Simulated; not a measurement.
Spin states of NaCl, started from a rough parent molecule geometry. Each multiplicity (1, 3) was relaxed separately from this start (or a copy with other small noise):

```xyz
2

Na    -0.6843    -0.6261    -0.6670
Cl     0.6843     0.6261     0.6670
```

Charge 0. Energies are electronic, without zero-point terms. Runs at multiplicity 5 are not shown (unconverged, doubtful or too high), so this orders the listed states alone. The multiplicity alone is fixed; the spatial state is the one that the search reached.

Results with PBE/def2-TZVP (unrestricted):

```
state    ΔE (kcal/mol)  <S²>  point group                                                       bonding                                                        Hessian
-------  -------------  ----  -----------  ------------------------------------------------------------  -------------------------------------------------------------
singlet            0.0  0.00          C∞v                                                    same bonds                                                        minimum
triplet           93.2  2.00          C∞v  separated Na + Cl (closest contact Na···Cl 4.0 Å), [Cl].[Na]  shallow minimum of a very loose contact (lowest mode 27 cm⁻¹)
```

- singlet: Bonds (Å): Na1–Cl2 2.367.
- triplet: Shortest distance (Å): Na1···Cl2 3.98.

triplet: Which piece holds the spin is not read from the run.
triplet: Distances between the pieces and their soft modes are only loosely converged.
